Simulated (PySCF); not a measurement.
# CHP (methylidynephosphane): MP2/STO-6G

What is the energy change on altering one bond length of CHP (methylidynephosphane) at MP2/STO-6G? The job is set up through a Python script.

The results are computed with PySCF 2.14.0.

12 further runs of the same task are left out: 1 that didn't finish, 11 set aside as unsound or not needed.

## 1. The system as given

CHP: 3 atoms, total charge 0, spin state singlet. As SMILES, `C#P`. The coordinates come from a GFN2-xTB relaxation.

Bond lengths: C1–P2 1.547 Å, C1–H3 1.056 Å. Angles: P2–C1–H3 179.7°.

## 2. A single-point energy at MP2/STO-6G

job.py reads:

```python
# methylidynephosphane
from pyscf import gto, mp

system = gto.M(
    atom=[
    ('C', (-0.137100, 0.059840, -0.066440)),
    ('P', (1.149220, -0.512680, 0.574210)),
    ('H', (-1.012120, 0.452840, -0.507770)),
],
    max_memory=1860,
    verbose=4,
    basis='sto-6g',
)

mf = system.RHF()
mf.conv_tol = 1e-10
mf.kernel()
if not mf.converged:
    mf = mf.newton().run(mf.mo_coeff, mf.mo_occ)

pt = mp.MP2(mf, frozen=6).run()
etot = pt.e_tot
print('E = %.10f Eh' % etot)
```

On the command line:

```bash
$ OMP_NUM_THREADS=1 python job.py
```

What it wrote:

```text
PySCF version 2.14.0

[INPUT] num. atoms = 3
[INPUT] num. electrons = 22
[INPUT] charge = 0
[INPUT] spin (= nelec alpha-beta = 2S) = 0
[INPUT] symmetry False subgroup None
[INPUT] Mole.unit = angstrom
[INPUT] Symbol           X                Y                Z      unit          X                Y                Z       unit  Magmom
[INPUT]  1 C     -0.137100000000   0.059840000000  -0.066440000000 AA   -0.259081451678   0.113081211294  -0.125553403716 Bohr   0.0
[INPUT]  2 P      1.149220000000  -0.512680000000   0.574210000000 AA    2.171711056873  -0.968824789542   1.085099637987 Bohr   0.0
[INPUT]  3 H     -1.012120000000   0.452840000000  -0.507770000000 AA   -1.912629605195   0.855743578248  -0.959546234270 Bohr   0.0

nuclear repulsion = 36.8451916548762
number of shells = 9
number of NR pGTOs = 90
number of NR cGTOs = 15
basis = sto-6g
ecp = {}

******** <class 'pyscf.scf.hf.RHF'> ********
method = RHF
initial guess = minao
damping factor = 0
level_shift factor = 0
DIIS = <class 'pyscf.scf.diis.CDIIS'>
diis_start_cycle = 1
diis_space = 8
diis_damp = 0
SCF conv_tol = 1e-10
SCF conv_tol_grad = None
SCF max_cycles = 50
direct_scf = True
direct_scf_tol = 1e-13
Set gradient conv threshold to 1e-05
Initial guess from minao.
init E= -377.724393638441
  HOMO = -0.221432209177245  LUMO = 0.124554872281015  gap/eV = 9.41479
cycle= 1 E= -377.776185333301  delta_E= -0.0518  |g|= 0.182  |ddm|= 2.48
  HOMO = -0.265807261290968  LUMO = 0.287981116591118  gap/eV = 15.06935
cycle= 2 E= -377.781434641314  delta_E= -0.00525  |g|= 0.17  |ddm|= 0.41
  HOMO = -0.256933866509045  LUMO = 0.295465009548444  gap/eV = 15.03154
cycle= 3 E= -377.79013020385  delta_E= -0.0087  |g|= 0.0312  |ddm|= 0.238
  HOMO = -0.264023604541719  LUMO = 0.290256994889138  gap/eV = 15.08274
cycle= 4 E= -377.790564172961  delta_E= -0.000434  |g|= 0.00286  |ddm|= 0.0605
  HOMO = -0.263336235664043  LUMO = 0.290880522098557  gap/eV = 15.08101
cycle= 5 E= -377.790569602804  delta_E= -5.43e-06  |g|= 0.00107  |ddm|= 0.00946
  HOMO = -0.263304256425094  LUMO = 0.290944754862003  gap/eV = 15.08188
cycle= 6 E= -377.79057015716  delta_E= -5.54e-07  |g|= 0.000132  |ddm|= 0.00327
  HOMO = -0.263318029764916  LUMO = 0.290929096303173  gap/eV = 15.08183
cycle= 7 E= -377.790570163132  delta_E= -5.97e-09  |g|= 3.15e-06  |ddm|= 0.000299
  HOMO = -0.263318117619239  LUMO = 0.290929177399261  gap/eV = 15.08184
cycle= 8 E= -377.790570163136  delta_E= -3.47e-12  |g|= 1.91e-07  |ddm|= 5.92e-06
  HOMO = -0.263318119581511  LUMO = 0.290929156522788  gap/eV = 15.08184
Extra cycle  E= -377.790570163136  delta_E= -3.41e-13  |g|= 1.05e-07  |ddm|= 3.9e-07
converged SCF energy = -377.790570163136

******** <class 'pyscf.mp.mp2.RMP2'> ********
nocc = 5, nmo = 9
frozen orbitals 6
E(RMP2) = -377.959070515996  E_corr = -0.168500352859992
E(SCS-RMP2) = -377.957242211376  E_corr = -0.166672048240472
E_corr(same-spin) = -0.040994279067136
E_corr(oppo-spin) = -0.127506073792856
E = -377.9590705160 Eh
```

Run time: 0.93 s. Hardware: 1 thread of Arm Neoverse V1, shared host; peak memory 0.11 GiB.

## 3. The distorted shape

start.xyz reads:

```xyz
3

C      0.037941    -0.018777     0.021845
P      1.324261    -0.591297     0.662495
H     -1.012120     0.452840    -0.507770
```

calc.py reads:

```python
from pyscf import gto, scf, mp

mol = gto.Mole()
mol.atom = 'start.xyz'
mol.verbose = 4
mol.spin = 0
mol.max_memory = 1860
mol.basis = 'sto-6g'
mol.build()

mf = scf.RHF(mol)
mf.conv_tol = 1e-10
mf.kernel()
if not mf.converged:
    mf = mf.newton().run(mf.mo_coeff, mf.mo_occ)

pt = mp.MP2(mf, frozen=6).run()
e_tot = pt.e_tot
print('E = %.10f Eh' % e_tot)
```

On the command line:

```bash
$ OMP_NUM_THREADS=1 python calc.py
```

What it wrote:

```text
PySCF version 2.14.0

[INPUT] num. atoms = 3
[INPUT] num. electrons = 22
[INPUT] charge = 0
[INPUT] spin (= nelec alpha-beta = 2S) = 0
[INPUT] symmetry False subgroup None
[INPUT] Mole.unit = angstrom
[INPUT] Symbol           X                Y                Z      unit          X                Y                Z       unit  Magmom
[INPUT]  1 C      0.037941000000  -0.018777000000   0.021845000000 AA    0.071698098892  -0.035483387441   0.041281067191 Bohr   0.0
[INPUT]  2 P      1.324261000000  -0.591297000000   0.662495000000 AA    2.502490607443  -1.117389388277   1.251934108894 Bohr   0.0
[INPUT]  3 H     -1.012120000000   0.452840000000  -0.507770000000 AA   -1.912629605195   0.855743578248  -0.959546234270 Bohr   0.0

nuclear repulsion = 36.1150149787202
number of shells = 9
number of NR pGTOs = 90
number of NR cGTOs = 15
basis = sto-6g
ecp = {}

******** <class 'pyscf.scf.hf.RHF'> ********
method = RHF
initial guess = minao
damping factor = 0
level_shift factor = 0
DIIS = <class 'pyscf.scf.diis.CDIIS'>
diis_start_cycle = 1
diis_space = 8
diis_damp = 0
SCF conv_tol = 1e-10
SCF conv_tol_grad = None
SCF max_cycles = 50
direct_scf = True
direct_scf_tol = 1e-13
Set gradient conv threshold to 1e-05
[... 1 set-up line as earlier in the session ...]
init E= -377.571671983615
  HOMO = -0.216009644754866  LUMO = 0.132920865056567  gap/eV = 9.49488
cycle= 1 E= -377.746056297306  delta_E= -0.174  |g|= 0.204  |ddm|= 2.44
  HOMO = -0.261871105222877  LUMO = 0.292675475253151  gap/eV = 15.08998
cycle= 2 E= -377.750799096763  delta_E= -0.00474  |g|= 0.209  |ddm|= 0.484
  HOMO = -0.252248231293843  LUMO = 0.301640285354496  gap/eV = 15.07207
cycle= 3 E= -377.764151171786  delta_E= -0.0134  |g|= 0.0297  |ddm|= 0.275
  HOMO = -0.261664181432906  LUMO = 0.294366212541015  gap/eV = 15.13036
cycle= 4 E= -377.764647741341  delta_E= -0.000497  |g|= 0.00399  |ddm|= 0.0707
  HOMO = -0.260365012031081  LUMO = 0.295451289651337  gap/eV = 15.12453
cycle= 5 E= -377.764659559449  delta_E= -1.18e-05  |g|= 0.00138  |ddm|= 0.0141
  HOMO = -0.260315631763783  LUMO = 0.295571283383039  gap/eV = 15.12645
cycle= 6 E= -377.764660493743  delta_E= -9.34e-07  |g|= 0.000163  |ddm|= 0.00428
  HOMO = -0.260336847982472  LUMO = 0.295540817130798  gap/eV = 15.12620
cycle= 7 E= -377.764660503214  delta_E= -9.47e-09  |g|= 5.71e-06  |ddm|= 0.000374
  HOMO = -0.260337450387263  LUMO = 0.295541053211631  gap/eV = 15.12622
cycle= 8 E= -377.764660503226  delta_E= -1.18e-11  |g|= 3.9e-07  |ddm|= 1.14e-05
  HOMO = -0.260337441813272  LUMO = 0.295540945283872  gap/eV = 15.12622
Extra cycle  E= -377.764660503226  delta_E= -3.41e-13  |g|= 3.83e-07  |ddm|= 9.67e-07
converged SCF energy = -377.764660503226

******** <class 'pyscf.mp.mp2.RMP2'> ********
nocc = 5, nmo = 9
frozen orbitals 6
E(RMP2) = -377.940098226787  E_corr = -0.175437723560869
E(SCS-RMP2) = -377.938758720496  E_corr = -0.174098217269996
E_corr(same-spin) = -0.0420312126958227
E_corr(oppo-spin) = -0.133406510865046
E = -377.9400982268 Eh
```

Wall time 0.97 s (1 thread of Arm Neoverse V1, shared host); peak memory 0.11 GiB.

## 4. Summary of results

Level: MP2/STO-6G, 6 core orbitals frozen.

```
                                                         quantity          value
                                        first shape: total energy  -377.95907 Eh
                first shape: dipole moment (Hartree–Fock density)         0.01 D
                 first shape: HOMO energy (Hartree–Fock orbitals)       -7.17 eV
                 first shape: LUMO energy (Hartree–Fock orbitals)        7.92 eV
               first shape: HOMO–LUMO gap (Hartree–Fock orbitals)       15.08 eV
         first shape: correlation energy (6 core orbitals frozen)     -168.5 mEh
                                    distorted shape: total energy  -377.94010 Eh
            distorted shape: dipole moment (Hartree–Fock density)         0.20 D
             distorted shape: HOMO energy (Hartree–Fock orbitals)       -7.08 eV
             distorted shape: LUMO energy (Hartree–Fock orbitals)        8.04 eV
           distorted shape: HOMO–LUMO gap (Hartree–Fock orbitals)       15.13 eV
     distorted shape: correlation energy (6 core orbitals frozen)     -175.4 mEh
energy change with the C1–H3 bond stretched from 1.056 to 1.267 Å       0.516 eV
```

With the C1–H3 bond stretched from 1.056 to 1.267 Å the energy rises by 0.52 eV (11.9 kcal/mol). The first shape isn't relaxed at this level, so the change isn't measured from a minimum. The minimal basis adds a large error of its own. Mulliken charges (distorted shape) of the mean-field density run from -0.35 on C1 to +0.29 on P2.
